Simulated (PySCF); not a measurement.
# C3H7Cl (2-chloropropane): levels of theory compared

We compute a comparison of 6 runs (HF/3-21G, BLYP/6-31G**, PBE0/def2-SVP, B2PLYP/def2-TZVP, PBE/pcseg-2, MP2/6-31+G*) of C3H7Cl (2-chloropropane). 

Program for the calculation: PySCF 2.14.0.

**1. The system as given**

C3H7Cl has 11 atoms, charge 0, and is taken as a singlet. SMILES: `CC(C)Cl`. The coordinates come from a PBE0-D4/def2-TZVP relaxation.

Bond lengths: C1–C2 1.510 Å, C2–C3 1.510 Å, C2–Cl4 1.804 Å, C1–H5 1.090 Å, C1–H6 1.092 Å, C1–H7 1.094 Å, C2–H8 1.091 Å, C3–H9 1.094 Å, C3–H10 1.092 Å, C3–H11 1.090 Å. Some angles: C1–C2–C3 113.3°, C1–C2–Cl4 109.2°, C3–C2–Cl4 109.2°, C1–C2–H8 110.2°, C3–C2–H8 110.2°, Cl4–C2–H8 104.2°, C2–C1–H5 111.3°, C2–C1–H6 110.6°, C2–C1–H7 109.6°, C2–C3–H9 109.6°.

**2. Energy and gradient at HF/3-21G (run 1)**

The input, mol.xyz:

```xyz
11

C     -0.494030     0.970550    -0.693980
C     -0.015960    -0.424850    -0.369000
C      0.644880    -0.530530     0.985040
Cl    -1.413890    -1.562940    -0.438200
H     -0.973170     1.006920    -1.672700
H     -1.210260     1.315480     0.054760
H      0.357330     1.657460    -0.698590
H      0.660070    -0.782640    -1.147440
H      1.520850     0.123950     1.017020
H     -0.044130    -0.221820     1.774050
H      0.968310    -1.551590     1.189050
```

The input, input.py:

```python
import pyscf.grad
from pyscf import gto, scf

mol = gto.M(
    atom='mol.xyz',
    basis='3-21g',
    verbose=4,
    charge=0,
    max_memory=1860,
)

mf = scf.RHF(mol)
mf.conv_tol = 1e-10
mf.kernel()
if not mf.converged:
    mf = mf.newton().run(mf.mo_coeff, mf.mo_occ)

e_final = mf.e_tot
print('E = %.10f Eh' % e_final)
grad = mf.Gradients().kernel()
mf.analyze()
```

Command:

```sh
$ OMP_NUM_THREADS=1 python input.py
```

Standard output:

```text
PySCF version 2.14.0

[... 81 lines left out ...]
Two-electron Coulomb Energy =          425.117693933952069
[... 12 lines left out ...]
MO #10  energy= -1.0208872235697   occ= 2
[... 10 lines left out ...]
MO #21  energy= -0.425517157123018 occ= 2
[... 10 lines left out ...]
MO #32  energy= 0.720262268719285  occ= 0
[... 10 lines left out ...]
MO #43  energy= 1.20793760180367   occ= 0
[... 10 lines left out ...]
MO #54  energy= 2.39657723872909   occ= 0
[... 68 lines left out ...]
Dipole moment(X, Y, Z, Debye):  2.08493,  1.84145,  0.23199
```

It took 2.2 s on 1 thread of Intel Xeon at 2.70GHz, shared host; peak memory 0.13 GiB.

**3. Energy and forces at BLYP/6-31G(d,p) (spherical functions) (run 2)**

The input, job.py:

```python
import pyscf.grad
from pyscf import gto, dft

mol = gto.M(
    atom='''
C     -0.494030     0.970550    -0.693980
C     -0.015960    -0.424850    -0.369000
C      0.644880    -0.530530     0.985040
Cl    -1.413890    -1.562940    -0.438200
H     -0.973170     1.006920    -1.672700
H     -1.210260     1.315480     0.054760
H      0.357330     1.657460    -0.698590
H      0.660070    -0.782640    -1.147440
H      1.520850     0.123950     1.017020
H     -0.044130    -0.221820     1.774050
H      0.968310    -1.551590     1.189050
''',
    verbose=4,
    basis='6-31g**',
    spin=0,
    max_memory=1860,
)

calc0 = dft.RKS(mol, xc='blyp')
calc0.conv_tol = 1e-10
calc0.grids.level = 5
calc0.kernel()
if not calc0.converged:
    calc0 = calc0.newton().run(calc0.mo_coeff, calc0.mo_occ)

e_final = calc0.e_tot
print('E = %.10f Eh' % e_final)
grad = calc0.Gradients().kernel()
calc0.analyze()
```

Command:

```sh
$ OMP_NUM_THREADS=1 python job.py
```

Standard output:

```text
PySCF version 2.14.0

[... 108 lines left out ...]
MO #5   energy= -9.14838179441368  occ= 2
[... 17 lines left out ...]
MO #23  energy= 0.0667889434186066 occ= 0
[... 17 lines left out ...]
MO #41  energy= 0.622328759477164  occ= 0
[... 17 lines left out ...]
MO #59  energy= 1.33185955090982   occ= 0
[... 17 lines left out ...]
MO #77  energy= 2.28485464768365   occ= 0
[... 17 lines left out ...]
MO #95  energy= 3.42870590513996   occ= 0
[... 109 lines left out ...]
Dipole moment(X, Y, Z, Debye):  1.61844,  1.41836,  0.17018
```

Wall time 57 s (1 thread of Intel Xeon at 2.70GHz, shared host); peak memory 0.94 GiB.

Runs 3 to 4 aren't shown in full; the table further down has their settings and results.

**4. Energy and gradient at PBE/pcseg-2 (run 5)**

The input, input.py:

```python
import pyscf.grad
from pyscf import gto, dft

system = gto.Mole()
system.atom = [
    ('C', (-0.494030, 0.970550, -0.693980)),
    ('C', (-0.015960, -0.424850, -0.369000)),
    ('C', (0.644880, -0.530530, 0.985040)),
    ('Cl', (-1.413890, -1.562940, -0.438200)),
    ('H', (-0.973170, 1.006920, -1.672700)),
    ('H', (-1.210260, 1.315480, 0.054760)),
    ('H', (0.357330, 1.657460, -0.698590)),
    ('H', (0.660070, -0.782640, -1.147440)),
    ('H', (1.520850, 0.123950, 1.017020)),
    ('H', (-0.044130, -0.221820, 1.774050)),
    ('H', (0.968310, -1.551590, 1.189050)),
]
system.spin = 0
system.verbose = 4
system.basis = 'pcseg-2'
system.max_memory = 1860
system.build()

mf = dft.RKS(system)
mf.xc = 'pbe'
mf.conv_tol = 1e-10
mf.grids.level = 5
mf.kernel()
if not mf.converged:
    mf = mf.newton().run(mf.mo_coeff, mf.mo_occ)

e_tot = mf.e_tot
print(f'total energy: {e_tot:.8f} hartree')
grad = mf.Gradients().kernel()
mf.analyze()
```

Command:

```sh
$ OMP_NUM_THREADS=1 python input.py
```

Standard output:

```text
PySCF version 2.14.0

[... 131 lines left out ...]
MO #27  energy= 0.0626947163245696 occ= 0
[... 38 lines left out ...]
MO #66  energy= 0.9014893254376    occ= 0
[... 38 lines left out ...]
MO #105 energy= 2.03078022031697   occ= 0
[... 38 lines left out ...]
MO #144 energy= 3.70559502117199   occ= 0
[... 38 lines left out ...]
MO #183 energy= 4.74142327576151   occ= 0
[... 38 lines left out ...]
MO #222 energy= 32.8942586067531   occ= 0
[... 236 lines left out ...]
Dipole moment(X, Y, Z, Debye):  1.60515,  1.39006,  0.15389
```

Wall time 8.5 min (1 thread of Intel Xeon at 2.70GHz, shared host); peak memory 1.8 GiB.

**5. Energy and forces at MP2/6-31+G(d) (spherical functions) (run 6)**

The input, start.xyz:

```xyz
11
C3H7Cl
C     -0.494030     0.970550    -0.693980
C     -0.015960    -0.424850    -0.369000
C      0.644880    -0.530530     0.985040
Cl    -1.413890    -1.562940    -0.438200
H     -0.973170     1.006920    -1.672700
H     -1.210260     1.315480     0.054760
H      0.357330     1.657460    -0.698590
H      0.660070    -0.782640    -1.147440
H      1.520850     0.123950     1.017020
H     -0.044130    -0.221820     1.774050
H      0.968310    -1.551590     1.189050
```

The input, calc.py:

```python
from pyscf import gto, mp

system = gto.M(
    atom='start.xyz',
    verbose=4,
    max_memory=1860,
    basis='6-31+g*',
    charge=0,
)

mf = system.RHF()
mf.conv_tol = 1e-10
mf.kernel()
if not mf.converged:
    mf = mf.newton().run(mf.mo_coeff, mf.mo_occ)

pt = mp.MP2(mf, frozen=8).run()
etot = pt.e_tot
print(f'total energy: {etot:.8f} hartree')
grad = pt.nuc_grad_method().kernel()
mf.analyze()
```

Command:

```sh
$ OMP_NUM_THREADS=1 python calc.py
```

Standard output:

```text
PySCF version 2.14.0

[... 96 lines left out ...]
MO #5   energy= -10.5373871834718  occ= 2
[... 16 lines left out ...]
MO #22  energy= 0.0802063249077665 occ= 0
[... 16 lines left out ...]
MO #39  energy= 0.330358853223617  occ= 0
[... 16 lines left out ...]
MO #56  energy= 0.912854691333223  occ= 0
[... 16 lines left out ...]
MO #73  energy= 1.49565985002471   occ= 0
[... 16 lines left out ...]
MO #90  energy= 3.03469175560187   occ= 0
[... 104 lines left out ...]
Dipole moment(X, Y, Z, Debye):  1.89706,  1.64379,  0.18272
```

It took 28 s on 1 thread of Intel Xeon at 2.70GHz, shared host; peak memory 0.66 GiB.

**6. The series**

| run | level | integration grid | task | energy (Eh) | dipole moment (D) of the reference | HOMO energy (eV) | LUMO energy (eV) | wall time |
| --- | --- | --- | --- | --- | --- | --- | --- | --- |
| 1 | HF/3-21G | – | gradient | -574.334462 | 2.79 | -11.58 | 5.59 | 2.2 s |
| 2 | BLYP/6-31G** (spherical functions) | 5 | gradient | -578.637534 | 2.16 | -6.52 | 0.26 | 57 s |
| 3 | PBE0/def2-SVP | 5 | gradient | -578.212031 | 2.03 | -8.06 | 1.40 | 50 s |
| 4 | B2PLYP/def2-TZVP | 5 | energy | -578.544603 | 2.22 | -9.49 | 1.95 | 67 s |
| 5 | PBE/pcseg-2 | 5 | gradient | -578.451057 | 2.13 | -6.90 | -0.32 | 8.5 min |
| 6 | MP2/6-31+G* (spherical functions) | – | gradient | -577.694933 | 2.52 | -11.65 | 2.18 | 28 s |

**7. What came out**

| quantity | value |
| --- | --- |
| run 6: total energy | -577.69493 Eh |
| run 6: dipole moment (Hartree–Fock density) | 2.52 D |
| run 6: HOMO energy (Hartree–Fock orbitals) | -11.65 eV |
| run 6: LUMO energy (Hartree–Fock orbitals) | 2.18 eV |
| run 6: HOMO–LUMO gap (Hartree–Fock orbitals) | 13.83 eV |
| run 6: correlation energy (8 core orbitals frozen) | -526.5 mEh |
| run 6: largest force on an atom | 0.273 eV/Å |

In words: Over runs 1, 2, 3, 4, 5 the dipole moment (its size) runs from 2.03 D (PBE0/def2-SVP) to 2.79 D (HF/3-21G). The two ends differ in method and basis. Over runs 1, 2, 3, 4, 5 the HOMO–LUMO gap runs from 6.58 eV (PBE/pcseg-2) to 17.17 eV (HF/3-21G). Totals of different functionals can't be ranked against each other. All runs together took 12 min, the longest 8.5 min.
